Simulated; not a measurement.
Job for the program: R-B3LYP/def2-TZVPPD on C2H4 (SMILES C=C). Files ending in .json are basis or fitting sets from the Basis Set Exchange.

Input:
```yaml
crystal:
  periodic: [false, false, false]
  atoms:
    - {symbol: C, position_ang: [-0.35515557, -0.46886143, -0.01820082]}
    - {symbol: C, position_ang: [0.46626090, 0.57046372, 0.00286403]}
    - {symbol: H, position_ang: [-1.16453212, -0.53940923, -0.73511532]}
    - {symbol: H, position_ang: [-0.24691999, -1.28367929, 0.68632390]}
    - {symbol: H, position_ang: [1.27204872, 0.63552487, 0.72348020]}
    - {symbol: H, position_ang: [0.36671368, 1.39421373, -0.69384890]}
basis:
  gaussian:
    orbitals: def2-TZVPPD.json
hamiltonian:
  xc: {name: B3LYP}
scf: {lower_state_search: off}
```

The head of its log:

```
Functional definition: B3LYP
[...]
these checks for a lower state are left out or cut short: stability, starts, cluster_reference, orbital_swaps, neighbouring_geometries, increment
integrals: 0.03 GiB planned
584 factors; their error is unknown
mean field: 0.39 GiB planned
mean field evaluation 1: about -2133.5646 eV, gradient 5.0e1 eV
mean field evaluation 2: about -2130.7846 eV, gradient 5.8e1 eV
```

Q: Give the final energy of this run.

A: -78.6255 hartree.
